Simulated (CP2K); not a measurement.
# SiH3F (SMILES F[SiH3]): PBE/DZVP-MOLOPT-SR-GTH (core potential)

Aim: the energy change on altering one bond length of SiH3F at PBE/DZVP-MOLOPT-SR-GTH (core potential), from 2 runs. 

The calculation is run with CP2K 2026.2.

2 further runs of the same task are left out: 2 set aside as unsound or not needed.

### Step 1. Starting point

SiH3F: 5 atoms, total charge 0, spin state singlet. As SMILES, `F[SiH3]`. The shape is that of a PBE0-D4/def2-TZVP optimisation.

Bond lengths: F1–Si2 1.600 Å, Si2–H3 1.482 Å, Si2–H4 1.482 Å, Si2–H5 1.482 Å. Angles: F1–Si2–H3 108.3°, F1–Si2–H4 108.3°, F1–Si2–H5 108.3°, H3–Si2–H4 110.6°, H3–Si2–H5 110.6°, H4–Si2–H5 110.6°.

### Step 2. The energy at PBE/DZVP-MOLOPT-SR-GTH (core potential)

File mol.inp:

```
&FORCE_EVAL
   METHOD Quickstep
   &DFT
      BASIS_SET_FILE_NAME BASIS_MOLOPT
      POTENTIAL_FILE_NAME GTH_POTENTIALS
      CHARGE 0
      MULTIPLICITY 1
      &QS
         METHOD GPW
         EPS_DEFAULT 1.0E-10
      &END QS
      &MGRID
         CUTOFF 400
         REL_CUTOFF 50
         NGRIDS 4
      &END MGRID
      &POISSON
         PERIODIC NONE
         POISSON_SOLVER MULTIPOLE
      &END POISSON
      &SCF
         SCF_GUESS ATOMIC
         EPS_SCF 1.0E-06
         MAX_SCF 150
         ADDED_MOS 5
         &DIAGONALIZATION
            ALGORITHM STANDARD
         &END DIAGONALIZATION
         &MIXING
            METHOD PULAY_MIXING
            ALPHA 0.4
            NBUFFER 8
         &END MIXING
      &END SCF
      &XC
         &XC_FUNCTIONAL PBE
         &END XC_FUNCTIONAL
      &END XC
      &PRINT
         &MOMENTS
            PERIODIC F
            REFERENCE COM
            MAX_MOMENT 1
         &END MOMENTS
         &MO ON
            ENERGIES T
            OCCUPATION_NUMBERS T
            NDIGITS 6
            &EACH
               QS_SCF 0
            &END EACH
            ADD_LAST NUMERIC
         &END MO
         &HIRSHFELD OFF
         &END HIRSHFELD
      &END PRINT
   &END DFT
   &SUBSYS
      &CELL
         ABC [angstrom] 9.2 9.4 9.3
         PERIODIC NONE
      &END CELL
      &COORD
         UNIT bohr
         F     -2.4086449     0.3076474     1.6213850
         Si     0.0818251    -0.0364717    -0.0580146
         H     -0.6950413    -0.3639613    -2.7281976
         H      1.4524435    -2.3014974     0.8534003
         H      1.6639039     2.2551992     0.2331922
      &END COORD
      &TOPOLOGY
         &CENTER_COORDINATES
         &END CENTER_COORDINATES
      &END TOPOLOGY
      &KIND F
         BASIS_SET DZVP-MOLOPT-SR-GTH-q7
         POTENTIAL GTH-PBE-q7
      &END KIND
      &KIND Si
         BASIS_SET DZVP-MOLOPT-SR-GTH-q4
         POTENTIAL GTH-PBE-q4
      &END KIND
      &KIND H
         BASIS_SET DZVP-MOLOPT-SR-GTH-q1
         POTENTIAL GTH-PBE-q1
      &END KIND
   &END SUBSYS
&END FORCE_EVAL

&GLOBAL
   PROJECT_NAME mol
   RUN_TYPE ENERGY
   PRINT_LEVEL MEDIUM
&END GLOBAL
```

Run with:

```bash
$ OMP_NUM_THREADS=1 cp2k.psmp -i mol.inp > mol.out 2>&1
```

Output:

```text
CP2K| version string:                                       CP2K version 2026.2
[...]
 GLOBAL| Method name                                                        CP2K
[...]
 GLOBAL| Run type                                                         ENERGY
[...]
 DFT| Spin restricted Kohn-Sham (RKS) calculation                            RKS
 DFT| Multiplicity                                                             1
[...]
 DFT| Charge                                                                   0
[...]
 FUNCTIONAL| PBE:
 QS| Method:                                                                 GPW
[...]
 QS| Density cutoff [a.u.]:                                                200.0
[...]
 QS| Relative density cutoff [a.u.]:                                        25.0
[...]
                             - Atoms:                                          5
[...]
                             - Spherical basis functions:                     41
[...]
 Number of electrons:                                                         14
[...]
     1 NoMix/Diag. 0.40E+00    0.8     1.17604039       -29.5001990746 -2.95E+01
[...]
    12 Pulay/Diag. 0.40E+00    1.0     0.00000029       -29.9758949669  4.72E-06
  *** SCF run converged in    12 steps ***
[...]
  Overlap energy of the core charge distribution:               0.00000003575091
  Self energy of the core charge distribution:                -78.80184702711205
  Core Hamiltonian energy:                                     21.91076934165423
  Hartree energy:                                              33.86614432112434
  Exchange-correlation energy:                                 -6.95096163828508
  Total energy:                                               -29.97589496686765
[...]
                     Mulliken Population Analysis
 #  Atom  Element  Kind  Atomic population                           Net charge
       1     F        1          7.334016                             -0.334016
       2     Si       2          3.826379                              0.173621
       3     H        3          0.946391                              0.053609
       4     H        3          0.946614                              0.053386
       5     H        3          0.946600                              0.053400
 # Total charge                             14.000000                  0.000000
[...]
  Dipole moment [Debye]
    X=  0.1105028E+01 Y= -0.1522227E+00 Z= -0.7464367E+00  Total=      1.3421723
 ENERGY| Total FORCE_EVAL ( QS ) energy [hartree]            -29.975894966867646
[...]
```

Run time: 12 s. Hardware: 1 thread of Arm Neoverse V2, shared host; peak memory 1.2 GiB.

### Step 3. The distorted shape

File job.inp:

```
&GLOBAL
  PROJECT job
  RUN_TYPE ENERGY
  PRINT_LEVEL MEDIUM
&END

&FORCE_EVAL
  METHOD QS
  &DFT
    BASIS_SET_FILE_NAME BASIS_MOLOPT
    POTENTIAL_FILE_NAME GTH_POTENTIALS
    ! Quickstep
    &QS
      METHOD GPW
      EPS_DEFAULT 1.0E-10
    &END
    ! plane-wave cutoff in Ry
    &MGRID
      CUTOFF 400
      REL_CUTOFF 50
      NGRIDS 4
    &END
    ! cluster boundary conditions
    &POISSON
      PERIODIC NONE
      POISSON_SOLVER MULTIPOLE
    &END
    ! self-consistent field
    &SCF
      SCF_GUESS ATOMIC
      EPS_SCF 1.0E-06
      MAX_SCF 40
      &OT
        MINIMIZER DIIS
        PRECONDITIONER FULL_ALL
      &END
      &OUTER_SCF
        EPS_SCF 1.0E-06
        MAX_SCF 5
      &END
    &END
    ! functional
    &XC
      &XC_FUNCTIONAL PBE
      &END
    &END
    ! extra output
    &PRINT
      &MOMENTS
        PERIODIC F
        REFERENCE COM
        MAX_MOMENT 1
      &END
      &MO_CUBES
        NLUMO 5
        NHOMO -1
        WRITE_CUBE F
      &END
      &HIRSHFELD OFF
      &END
    &END
  &END
  &SUBSYS
    &CELL
      ABC 9.2 9.4 11
      PERIODIC NONE
    &END
    &COORD
      F      3.522450     4.875050     7.498666
      Si     4.840350     4.692950     6.609966
      H      3.935921     4.311686     3.501334
      H      5.565650     3.494350     7.092266
      H      5.677550     5.905650     6.764066
    &END
    &KIND F
      BASIS_SET DZVP-MOLOPT-SR-GTH-q7
      POTENTIAL GTH-PBE-q7
    &END
    &KIND Si
      BASIS_SET DZVP-MOLOPT-SR-GTH-q4
      POTENTIAL GTH-PBE-q4
    &END
    &KIND H
      BASIS_SET DZVP-MOLOPT-SR-GTH-q1
      POTENTIAL GTH-PBE-q1
    &END
  &END
&END
```

Run with:

```bash
$ OMP_NUM_THREADS=1 cp2k.psmp -i job.inp -o job.out
```

Output, cut to the lines that bear on the results:

```text
CP2K| version string:                                       CP2K version 2026.2
[...]
 GLOBAL| Method name                                                        CP2K
[...]
 GLOBAL| Run type                                                         ENERGY
[...]
 DFT| Spin restricted Kohn-Sham (RKS) calculation                            RKS
 DFT| Multiplicity                                                             1
[...]
 DFT| Charge                                                                   0
[...]
 FUNCTIONAL| PBE:
 QS| Method:                                                                 GPW
[...]
 QS| Density cutoff [a.u.]:                                                200.0
[...]
 QS| Relative density cutoff [a.u.]:                                        25.0
[...]
                             - Atoms:                                          5
[...]
                             - Spherical basis functions:                     41
[...]
 Number of electrons:                                                         14
[...]
     1 OT DIIS     0.15E+00    1.0     0.21441573       -28.7785206843 -2.88E+01
[...]
    21 OT DIIS     0.15E+00    1.0     0.00000089       -29.7834043201 -3.80E-11
  *** SCF run converged in    21 steps ***
[...]
  Overlap energy of the core charge distribution:               0.00000002590240
  Self energy of the core charge distribution:                -78.80184702711205
  Core Hamiltonian energy:                                     21.85931152538099
  Hartree energy:                                              33.99403279613190
  Exchange-correlation energy:                                 -6.83490164038937
  Total energy:                                               -29.78340432008614
[...]
                     Mulliken Population Analysis
 #  Atom  Element  Kind  Atomic population                           Net charge
       1     F        1          7.309807                             -0.309807
       2     Si       2          3.933606                              0.066394
       3     H        3          0.884621                              0.115379
       4     H        3          0.936059                              0.063941
[...]
  Dipole moment [Debye]
    X=  0.8013414E+00 Y= -0.2162586E+00 Z= -0.1335937E+01  Total=      1.5727824
[...]
 HOMO - LUMO gap [eV] :    1.625899
 ENERGY| Total FORCE_EVAL ( QS ) energy [hartree]            -29.783404320086142
[...]
```

It took 23 s on 1 thread of Arm Neoverse V2, shared host; peak memory 0.79 GiB.

### Step 4. Results

At PBE/DZVP-MOLOPT-SR-GTH (core potential):

```
                                                          quantity         value
                                         first shape: total energy  -29.97589 Eh
                                        first shape: dipole moment        1.34 D
                                          first shape: HOMO energy      -8.28 eV
                                          first shape: LUMO energy      -0.87 eV
                                        first shape: HOMO–LUMO gap       7.41 eV
                                     distorted shape: total energy  -29.78340 Eh
                                    distorted shape: dipole moment        1.57 D
                                      distorted shape: HOMO energy      -5.13 eV
                                      distorted shape: LUMO energy      -3.51 eV
                                    distorted shape: HOMO–LUMO gap       1.63 eV
energy change with the Si2–H3 bond stretched from 1.482 to 3.260 Å      5.238 eV
```

One bond (distorted shape) is far stretched, which a spin-restricted single reference describes badly; a broken-symmetry solution may lie lower. With the Si2–H3 bond stretched from 1.482 to 3.260 Å the energy rises by 5.24 eV (121 kcal/mol). The first shape isn't relaxed at this level, so the change isn't measured from a minimum. A restricted reference can't describe the breaking bond well at this length.
